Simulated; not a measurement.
Input (r2SCAN/def2-TZVPD):

Input:
```yaml
crystal:
  periodic: [false, false, false]
  atoms:
    - {symbol: C, position_ang: [-0.00000000, -0.00000000, -0.49689011]}
    - {symbol: N, position_ang: [0.00000000, 0.00000000, 0.64927938]}
    - {symbol: H, position_ang: [-0.00000000, -0.00000000, -1.56361504]}
basis:
  gaussian:
    orbitals: def2-TZVPD
hamiltonian:
  xc: {name: r2SCAN}
magnetization: {spin_polarized: true, initial_magnetization: 2}
```

Output:

```
Functional definition: r2SCAN
integrals: 0.01 GiB planned
404 factors; their error is unknown
mean field: 0.20 GiB planned
mean field evaluation 1: about -2531.3530 eV, gradient 2.5e1 eV
mean field evaluation 2: about -2530.6419 eV, gradient 3.1e1 eV
mean field evaluation 4: about -2535.1056 eV, gradient 4.1e0 eV
mean field evaluation 8: about -2535.1793 eV, gradient 3.9e-2 eV
mean field evaluation 16: about -2535.1654 eV, gradient 1.9e-4 eV
mean field evaluation 32: about -2534.1895 eV, gradient 2.1e-4 eV
mean field -2535.16535924 eV, -93.1656085553 hartree, gradient 1.8e-5 eV, S^2 2.010427; 5 other end points of the search recorded, 0 dependent functions left out
reference -2535.16536967 eV, -93.1656089386 hartree; 8, 6 occupied and 75, 77 virtual orbitals, 404 factors
Total energy: -2535.16536967 eV, -93.1656089386 hartree
```
